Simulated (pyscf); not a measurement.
Elementary routes open to H₃C–AlH₂ (SMILES [CH3][AlH2]) + H₂C=CH₂ (SMILES C=C) in the gas phase (singlet surface):
A. H₃C–CH₂–CH₂–AlH₂ (SMILES CC[CH2][AlH2]) (Al–C broken; C–C, Al–C formed)
B. CH₄ (SMILES C) + H₂C=CH–AlH₂ (SMILES C=[CH][AlH2]) (Al–C, C–H broken; C–H, Al–C formed)

Single points on ωB97X-D3(BJ)/def2-SVP structures (PySCF, gas phase). MP2 and CC: frozen core, UHF for open shells. ΔMP2 is the change of the MP2 total energy from the triple- to the quadruple-zeta basis.

Question: Rank the routes by free-energy barrier at 900 K, lowest first, for CCSD(T)/def2-TZVPP + ΔMP2(QZVPP) energies (ideal gas, 1 atm, RRHO with modes under 100 cm⁻¹ raised to 100, one conformer, R ln 2 for chiral ones without a mode under 150 cm⁻¹).

Answer: A (2.46 eV), B (2.74 eV)

Route A is the fastest of these, ahead of the next by 0.28 eV. The most stable products are those of B (ΔG = +0.02 eV), whose barrier is 0.28 eV higher: the kinetic and the thermodynamic product differ. At 298 K A is still the fastest. A: On the reactant side the descent ends in a bound adduct, 0.57 eV under the separated species and 1.15 eV under the saddle at ωB97X-D3(BJ)/def2-TZVP. B: On the reactant side the descent ends in a bound adduct (not fully relaxed), 0.57 eV under the separated species and 1.86 eV under the saddle at ωB97X-D3(BJ)/def2-TZVP. Only these routes are compared; each barrier is that of the saddle found, and lower ones may exist. The CCSD(T) − MP2 part came from the unnamed code, without density fitting, on the same reference.
